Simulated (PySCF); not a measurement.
Constitutional and geometric isomers with formula C4H6. Isolated molecules, 0 K electronic values unless said otherwise. One relaxed conformer stands for each flexible species; it need not be the lowest. Strings in code marks are SMILES.

Computed with PBE-D3(BJ)/def2-TZVP // B3LYP-D3(BJ)/def2-TZVP (PySCF 2.14.0). All candidates: neutral, multiplicity 1. Excitations are Tamm–Dancoff values on a coarser integration grid. The basis has no diffuse functions, so Rydberg states are missing or too high.

* **S1 excitation (TDA)**: 6.86 eV
* **HOMO–LUMO gap**: 6.77 eV
* **dipole moment**: 0.72 D

Q: Which member has these values?
A) `CC#CC`
B) `C1[C@H]2C[C@@H]12`
C) `C=C1CC1`
D) `C1=CCC1`

A: B, `C1[C@H]2C[C@@H]12`. The others give `CC#CC`: 6.58 eV, 6.58 eV, 0.00 D; `C=C1CC1`: 6.32 eV, 5.42 eV, 0.46 D; `C1=CCC1`: 6.98 eV, 5.48 eV, 0.19 D
